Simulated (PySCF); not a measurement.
Basis-set dependence of population analyses: `CC(C)/C=C/F`

Species: C5H9F.
Numbering: `[CH3:1][CH:2]([CH3:3])/[CH:4]=[CH:5]/[F:6]` (hydrogens: H7, H8, H9 on C1; H10 on C2; H11, H12, H13 on C3; H14 on C4; H15 on C5)

PBE0 throughout (PySCF), one geometry, spherical d and f functions. The structure is a single PBE0-D3(BJ)/def2-SVP conformer in the gas phase; no vibrational or solvent corrections. Atoms taken as equivalent share a column and are averaged. The first 7 of 9 kinds of atom are listed.

Mulliken charges (e):

```json
{"basis": "STO-3G", "functions": "39", "C1/C3": "-0.228", "C2": "-0.054", "C4": "-0.119", "C5": "+0.010", "F6": "-0.071", "H7 (×6)": "+0.077", "H10": "+0.076"}
{"basis": "6-31G", "functions": "72", "C1/C3": "-0.471", "C2": "-0.242", "C4": "-0.131", "C5": "+0.133", "F6": "-0.319", "H7 (×6)": "+0.166", "H10": "+0.168"}
{"basis": "6-31G*", "functions": "102", "C1/C3": "-0.515", "C2": "-0.194", "C4": "-0.178", "C5": "+0.163", "F6": "-0.304", "H7 (×6)": "+0.174", "H10": "+0.166"}
{"basis": "def2-SVP", "functions": "129", "C1/C3": "-0.031", "C2": "-0.187", "C4": "-0.078", "C5": "+0.182", "F6": "-0.212", "H7 (×6)": "+0.042", "H10": "+0.035"}
{"basis": "6-311+G(2d,p)", "functions": "216", "C1/C3": "-0.597", "C2": "+0.304", "C4": "+0.009", "C5": "-0.053", "F6": "-0.270", "H7 (×6)": "+0.148", "H10": "+0.079"}
{"basis": "def2-TZVP", "functions": "240", "C1/C3": "-0.366", "C2": "-0.004", "C4": "-0.167", "C5": "+0.064", "F6": "-0.187", "H7 (×6)": "+0.121", "H10": "+0.073"}
```

IAO charges (e):

```
        basis  functions   C1/C3      C2      C4      C5      F6  H7 (×6)     H10
       STO-3G         39  -0.387  -0.123  -0.198  +0.012  -0.087   +0.131  +0.131
        6-31G         72  -0.428  -0.091  -0.195  +0.100  -0.253   +0.143  +0.132
       6-31G*        102  -0.408  -0.085  -0.202  +0.137  -0.259   +0.136  +0.126
     def2-SVP        129  -0.397  -0.085  -0.198  +0.136  -0.261   +0.133  +0.124
6-311+G(2d,p)        216  -0.421  -0.087  -0.200  +0.131  -0.277   +0.141  +0.131
    def2-TZVP        240  -0.421  -0.087  -0.201  +0.136  -0.276   +0.140  +0.131
```

Hirshfeld charges (e):

| basis | functions | C1/C3 | C2 | C4 | C5 | F6 | H7 (×6) | H10 |
| --- | --- | --- | --- | --- | --- | --- | --- | --- |
| STO-3G | 39 | -0.043 | +0.027 | -0.076 | +0.026 | -0.027 | +0.013 | +0.010 |
| 6-31G | 72 | -0.101 | +0.001 | -0.065 | +0.026 | -0.100 | +0.034 | +0.033 |
| 6-31G* | 102 | -0.101 | -0.004 | -0.070 | +0.026 | -0.087 | +0.034 | +0.034 |
| def2-SVP | 129 | -0.113 | -0.009 | -0.068 | +0.029 | -0.084 | +0.038 | +0.037 |
| 6-311+G(2d,p) | 216 | -0.115 | -0.027 | -0.071 | +0.029 | -0.097 | +0.041 | +0.043 |
| def2-TZVP | 240 | -0.118 | -0.023 | -0.070 | +0.028 | -0.093 | +0.041 | +0.042 |

ESP-fitted charges (e):

| basis | functions | C1/C3 | C2 | C4 | C5 | F6 | H7 (×6) | H10 |
| --- | --- | --- | --- | --- | --- | --- | --- | --- |
| STO-3G | 39 | -0.536 | +0.298 | -0.267 | +0.053 | -0.062 | +0.138 | +0.027 |
| 6-31G | 72 | -0.510 | +0.329 | -0.407 | +0.147 | -0.205 | +0.134 | +0.029 |
| 6-31G* | 102 | -0.570 | +0.425 | -0.378 | +0.029 | -0.126 | +0.143 | +0.010 |
| def2-SVP | 129 | -0.489 | +0.387 | -0.394 | +0.075 | -0.151 | +0.123 | +0.007 |
| 6-311+G(2d,p) | 216 | -0.592 | +0.460 | -0.416 | +0.045 | -0.156 | +0.149 | +0.008 |
| def2-TZVP | 240 | -0.595 | +0.483 | -0.423 | +0.047 | -0.148 | +0.147 | +0.001 |

Task: Which scheme is steadiest as the basis changes?

Result: Largest range over the bases for any column: Hirshfeld 0.08 e, ESP-fitted 0.19 e, IAO 0.19 e, Mulliken 0.57 e. Hirshfeld charges move least and Mulliken charges most, counted in e. Without the minimal STO-3G basis the ranges are Hirshfeld 0.03, ESP-fitted 0.15, IAO 0.04, Mulliken 0.57 e.

Task: How much do the charges still move between the two largest bases, 6-311+G(2d,p) and def2-TZVP?

Result: At most, over all atoms: Mulliken 0.308 e, IAO 0.005 e, Hirshfeld 0.004 e, ESP-fitted 0.023 e.

Task: What do the same runs give for the total energy, the frontier levels and the dipole moment?

Result: 
```
        basis  energy (Eh)  HOMO (eV)  LUMO (eV)  μ (D)
       STO-3G    -291.6684      -4.40       4.02   0.63
        6-31G    -295.3576      -7.00       0.91   1.88
       6-31G*    -295.4220      -6.85       1.05   1.45
     def2-SVP    -295.2138      -7.10       0.73   1.58
6-311+G(2d,p)    -295.5192      -7.21       0.33   1.75
    def2-TZVP    -295.5445      -7.17       0.51   1.66
```

The dipole is fixed by the density alone, so its range of 1.25 D shows that the density itself changes with the basis, not only its division among atoms.

Wall time of the runs with 15 atoms in the input: PBE0/STO-3G NMR shielding, 3 s; PBE0/6-31G NMR shielding, 5.9 s; PBE0/6-31G* NMR shielding, 8.7 s; PBE0/def2-SVP NMR shielding, 11 s; PBE0/6-311+G(2d,p) NMR shielding, 25 s; PBE0/def2-TZVP NMR shielding, 30 s. They ran on one thread (processor not recorded). This isn't a like-for-like benchmark.
